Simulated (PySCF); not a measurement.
**C2H2Cl2 (cis-1,2-Dichloroethene) at 5 levels**

We compute a comparison of 5 runs (HF/STO-3G, B3LYP/6-31G*, BP86/6-31G**, BLYP/pcseg-2) of C2H2Cl2 (cis-1,2-Dichloroethene). 

The results are computed with PySCF 2.14.0.

### Step 1. Starting point

The species is C2H2Cl2 (6 atoms), meant as a singlet with charge 0. As SMILES, `Cl/C=C\Cl`. The shape is that of a PBE0-D4/def2-TZVP optimisation.

Bond lengths: Cl1–C2 1.705 Å, C2–C3 1.324 Å, C3–Cl4 1.705 Å, C2–H5 1.082 Å, C3–H6 1.082 Å. Angles: Cl1–C2–C3 124.9°, C2–C3–Cl4 124.9°, Cl1–C2–H5 114.8°, C3–C2–H5 120.4°, C2–C3–H6 120.4°, Cl4–C3–H6 114.8°.

### Step 2. Energy and gradient at HF/STO-3G (run 1)

File calc.py:

```python
# cis-1,2-Dichloroethene
from pyscf import gto, scf

mol = gto.M(
    atom='''
Cl   0.715370  -1.874620  -0.448160
C    0.641760  -0.223420  -0.028920
C   -0.475600   0.475660   0.100770
Cl  -2.046720  -0.146510  -0.127570
H    1.602850   0.246110   0.133560
H   -0.437660   1.522780   0.370320
''',
    verbose=3,
    max_memory=1860,
    spin=0,
    charge=0,
    basis='sto-3g',
)

mf = scf.RHF(mol)
mf.conv_tol = 1e-10
mf.kernel()
if not mf.converged:
    mf = mf.newton().run(mf.mo_coeff, mf.mo_occ)

etot = mf.e_tot
print(f'total energy: {etot:.8f} hartree')
grad = mf.nuc_grad_method().kernel()
dip = mf.dip_moment()
pop, q = mf.mulliken_pop()
```

Started as:

```bash
$ OMP_NUM_THREADS=1 python calc.py
```

The log of the run:

```text
converged SCF energy = -985.070693234119
total energy: -985.07069323 hartree
--------------- RHF gradients ---------------
         x                y                z
0 Cl    -0.0023327885     0.0448721224     0.0113779917
1 C     0.0178497995    -0.0512532512    -0.0123327469
2 C    -0.0552443422    -0.0055229070    -0.0038403901
3 Cl     0.0428318240     0.0166128298     0.0061363531
4 H    -0.0025498863    -0.0017316450    -0.0005521281
5 H    -0.0005546065    -0.0029771489    -0.0007890797
----------------------------------------------
Dipole moment(X, Y, Z, Debye):  1.50704,  2.28783,  0.65170
 ** Mulliken pop  **
pop of  0 Cl 1s           1.99997
pop of  0 Cl 2s           1.99877
pop of  0 Cl 3s           1.94851
pop of  0 Cl 2px          1.99972
pop of  0 Cl 2py          1.98873
pop of  0 Cl 2pz          1.99864
pop of  0 Cl 3px          1.98441
pop of  0 Cl 3py          1.26132
pop of  0 Cl 3pz          1.90955
pop of  1 C 1s            1.99301
pop of  1 C 2s            1.15440
pop of  1 C 2px           1.01791
pop of  1 C 2py           0.82657
pop of  1 C 2pz           1.03266
pop of  2 C 1s            1.99301
pop of  2 C 2s            1.15440
pop of  2 C 2px           0.83409
pop of  2 C 2py           1.00116
pop of  2 C 2pz           1.04189
pop of  3 Cl 1s           1.99997
pop of  3 Cl 2s           1.99877
pop of  3 Cl 3s           1.94851
pop of  3 Cl 2px          1.98975
pop of  3 Cl 2py          1.99820
pop of  3 Cl 2pz          1.99914
pop of  3 Cl 3px          1.32824
pop of  3 Cl 3py          1.88456
pop of  3 Cl 3pz          1.94248
pop of  4 H 1s            0.88584
pop of  5 H 1s            0.88584
 ** Mulliken atomic charges  **
charge of    0Cl =     -0.08961
charge of    1C =     -0.02455
charge of    2C =     -0.02455
charge of    3Cl =     -0.08961
charge of    4H =      0.11416
charge of    5H =      0.11416
```

Wall time 1.4 s (1 thread of Arm Neoverse V1, shared host); peak memory 0.12 GiB.

### Step 3. Energy and forces at B3LYP/6-31G(d) (spherical functions) (run 2)

File run.py:

```python
# cis-1,2-Dichloroethene
from pyscf import gto, dft

molecule = gto.M(
    atom=[
    ('Cl', (0.715370, -1.874620, -0.448160)),
    ('C', (0.641760, -0.223420, -0.028920)),
    ('C', (-0.475600, 0.475660, 0.100770)),
    ('Cl', (-2.046720, -0.146510, -0.127570)),
    ('H', (1.602850, 0.246110, 0.133560)),
    ('H', (-0.437660, 1.522780, 0.370320)),
],
    max_memory=1860,
    basis='6-31g*',
    charge=0,
    verbose=3,
    spin=0,
)

ks = dft.RKS(molecule, xc='b3lyp')
ks.grids.level = 5
ks.conv_tol = 1e-10
ks.kernel()
if not ks.converged:
    ks = ks.newton().run(ks.mo_coeff, ks.mo_occ)

energy = ks.e_tot
print('Final energy', energy)
grad = ks.nuc_grad_method().kernel()
dip = ks.dip_moment()
pop, q = ks.mulliken_pop()
```

Started as:

```bash
$ OMP_NUM_THREADS=1 python run.py
```

The log of the run:

```text
converged SCF energy = -997.769274147909
Final energy -997.7692741479086
[... 9 lines left out ...]
Dipole moment(X, Y, Z, Debye):  1.04886,  1.59224,  0.45356
[... 75 lines left out ...]
charge of    5H =      0.19925
```

It took 18 s on 1 thread of Arm Neoverse V1, shared host; peak memory 0.67 GiB.

### Step 4. Energy and gradient at B3LYP/6-31G(d) (Cartesian functions) (run 3)

File run.py:

```python
from pyscf import gto, dft

system = gto.Mole()
system.atom = '''
Cl     0.715370    -1.874620    -0.448160
C      0.641760    -0.223420    -0.028920
C     -0.475600     0.475660     0.100770
Cl    -2.046720    -0.146510    -0.127570
H      1.602850     0.246110     0.133560
H     -0.437660     1.522780     0.370320
'''
system.basis = '6-31g*'
system.verbose = 3
system.charge = 0
system.cart = True
system.max_memory = 1860
system.build()

mf = dft.RKS(system, xc='b3lyp')
mf.grids.level = 5
mf.conv_tol = 1e-10
mf.kernel()
if not mf.converged:
    mf = mf.newton().run(mf.mo_coeff, mf.mo_occ)

etot = mf.e_tot
print('Final energy', etot)
grad = mf.nuc_grad_method().kernel()
dip = mf.dip_moment()
pop, q = mf.mulliken_pop()
```

Started as:

```bash
$ OMP_NUM_THREADS=1 python run.py
```

The log of the run:

```text
converged SCF energy = -997.777654020358
Final energy -997.7776540203577
[... 9 lines left out ...]
Dipole moment(X, Y, Z, Debye):  1.04971,  1.59353,  0.45393
[... 79 lines left out ...]
charge of    5H =      0.20011
```

Run time: 19 s. Hardware: 1 thread of Arm Neoverse V1, shared host; peak memory 0.71 GiB.

Run 4 isn't shown in full; the table further down has it.

### Step 5. Energy and forces at BLYP/pcseg-2 (run 5)

File run.py:

```python
# cis-1,2-Dichloroethene
import pyscf.grad
from pyscf import gto, dft

molecule = gto.M(
    atom=[
    ('Cl', (0.715370, -1.874620, -0.448160)),
    ('C', (0.641760, -0.223420, -0.028920)),
    ('C', (-0.475600, 0.475660, 0.100770)),
    ('Cl', (-2.046720, -0.146510, -0.127570)),
    ('H', (1.602850, 0.246110, 0.133560)),
    ('H', (-0.437660, 1.522780, 0.370320)),
],
    max_memory=1860,
    basis='pcseg-2',
    spin=0,
    verbose=4,
)

ks = dft.RKS(molecule)
ks.xc = 'blyp'
ks.grids.level = 5
ks.conv_tol = 1e-10
ks.kernel()
if not ks.converged:
    ks = ks.newton().run(ks.mo_coeff, ks.mo_occ)

e_tot = ks.e_tot
print('E(%s) = %.9f' % ('BLYP', e_tot))
grad = ks.Gradients().kernel()
ks.analyze()
```

Started as:

```bash
$ OMP_NUM_THREADS=1 python run.py
```

The log of the run:

```text
PySCF version 2.14.0

[... 113 lines left out ...]
MO #16  energy= -0.521441441913154 occ= 2
[... 27 lines left out ...]
MO #44  energy= 0.337979105242385  occ= 0
[... 27 lines left out ...]
MO #72  energy= 1.38674366194042   occ= 0
[... 27 lines left out ...]
MO #100 energy= 2.40029269967077   occ= 0
[... 27 lines left out ...]
MO #128 energy= 4.13947652891701   occ= 0
[... 27 lines left out ...]
MO #156 energy= 33.4064910248961   occ= 0
[... 165 lines left out ...]
Dipole moment(X, Y, Z, Debye):  0.90710,  1.37694,  0.39224
```

It took 79 s on 1 thread of Arm Neoverse V1, shared host; peak memory 1.9 GiB.

### Step 6. Overview of the runs

```csv
run,level,integration grid,Cartesian functions,energy (Eh),dipole moment (D),HOMO energy (eV),LUMO energy (eV),wall time
1,HF/STO-3G,–,no,-985.070693,2.82,-8.85,6.90,1.4 s
2,B3LYP/6-31G* (spherical functions),5,no,-997.769274,1.96,-6.98,-0.30,18 s
3,B3LYP/6-31G* (Cartesian functions),5,yes,-997.777654,1.96,-6.98,-0.30,19 s
4,BP86/6-31G** (spherical functions),5,no,-997.828846,1.85,-6.13,-1.21,22 s
5,BLYP/pcseg-2,5,no,-997.830813,1.69,-6.08,-1.34,79 s
```

### Step 7. Outcome

```
                       quantity          value
            run 5: total energy  -997.83081 Eh
           run 5: dipole moment         1.69 D
             run 5: HOMO energy       -6.08 eV
             run 5: LUMO energy       -1.34 eV
           run 5: HOMO–LUMO gap        4.74 eV
run 5: largest force on an atom     0.892 eV/Å
```

What this shows: The dipole moment (its size) runs from 1.69 D (BLYP/pcseg-2) to 2.82 D (HF/STO-3G). The two ends differ in method and basis. The HOMO–LUMO gap runs from 4.74 eV (BLYP/pcseg-2) to 15.76 eV (HF/STO-3G). Totals of different functionals can't be ranked against each other. In run 1 the basis is minimal, so the values are rough. All runs together took 2.3 min, the longest 79 s.
